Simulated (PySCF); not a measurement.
C3H4, SMILES C=C=C. Heavy atoms are numbered as in [CH2:1]=[C:2]=[CH2:3]. Hydrogens are named by the atom that carries them.

Geometry optimised at B3LYP-D3(BJ)/def2-TZVP.

Computed with PBE0/def2-TZVPD run with PySCF.

Mulliken values depend strongly on the basis, most of all with diffuse functions as here. ESP charges are fitted to the potential on shells at 1.4 to 2.0 van der Waals radii. Atomic charges (e), one atom of each kind:

```csv
atom,Mulliken,meta-Löwdin,ESP fit,IAO
C1 (CH2),-0.52,[?],-0.64,-0.38
C2,0.22,[?],0.30,0.06
H on C1,0.20,[?],0.24,0.18
```

### Question
What belongs in the gaps? (Estimate from the structure and the level; the computed values follow.)

### Answer

- C1 (CH2), meta-Löwdin: -0.32
- C2, meta-Löwdin: 0.05
- H on C1, meta-Löwdin: 0.15
